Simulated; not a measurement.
A run for the program: R-wB97M-V/def2-TZVPPD on C2H4 (SMILES C=C) with ghost functions, monomers drawn apart or pushed together. Files ending in .json are basis or fitting sets from the Basis Set Exchange.

Input:
```yaml
crystal:
  periodic: [false, false, false]
  atoms:
    - {symbol: C, position_ang: [-0.64136500, -0.46970023, 0.31486281]}
    - {symbol: C, position_ang: [0.20909778, 0.54510305, 0.24642289]}
    - {symbol: H, position_ang: [-0.35363594, -1.42338994, 0.74033070]}
    - {symbol: H, position_ang: [-1.65579124, -0.38897974, -0.05692089]}
    - {symbol: H, position_ang: [-0.07439980, 1.49796306, -0.18426060]}
    - {symbol: H, position_ang: [1.22466678, 0.46001702, 0.61344556]}
basis:
  gaussian:
    orbitals: def2-TZVPPD.json
    ghost_atoms:
      - {symbol: C, position_ang: [-0.18253518, 0.20853358, 3.16046941]}
      - {symbol: O, position_ang: [0.70978132, -0.50570882, 3.52515978]}
      - {symbol: H, position_ang: [-0.02547184, 1.27996979, 2.93315253]}
      - {symbol: H, position_ang: [-1.21821236, -0.15937574, 3.03262748]}
hamiltonian:
  xc: {name: wB97M-V}
scf: {lower_state_search: off}
```

It printed:

```
WARN dft: RAYON_NUM_THREADS=2 ignored (pool sized by the plan → 2); use --threads N
Functional definition: wB97M-V
these checks for a lower state are left out or cut short: stability, starts, cluster_reference, orbital_swaps, neighbouring_geometries, increment
integrals: 0.18 GiB planned
1026 factors; their error is unknown
integrals: 0.21 GiB planned
347 factors; integrals over basis functions are off by at most 3.6e-5 eV
mean field: 1.68 GiB planned
mean field evaluation 1: about -2135.3586 eV, gradient 3.4e1 eV
mean field evaluation 2: about -2136.7634 eV, gradient 2.3e1 eV
mean field evaluation 4: about -2137.9635 eV, gradient 1.1e-1 eV
mean field evaluation 8: about -2137.9532 eV, gradient 5.2e-2 eV
mean field evaluation 16: about -2137.9532 eV, gradient 3.5e-6 eV
mean field -2137.95320793 eV, -78.5683312347 hartree, gradient 3.5e-6 eV, S^2 0.000000; 0 other end points of the search recorded, 0 dependent functions left out
reference -2137.95325885 eV, -78.5683331059 hartree; 8, 8 occupied and 245, 245 virtual orbitals, 1026 factors
Total energy: -2137.95325885 eV, -78.5683331059 hartree
Checks for a lower state left out: stability, starts, cluster_reference, orbital_swaps, neighbouring_geometries, increment
```

The run converged.

Cost: roughly 8 core-seconds.
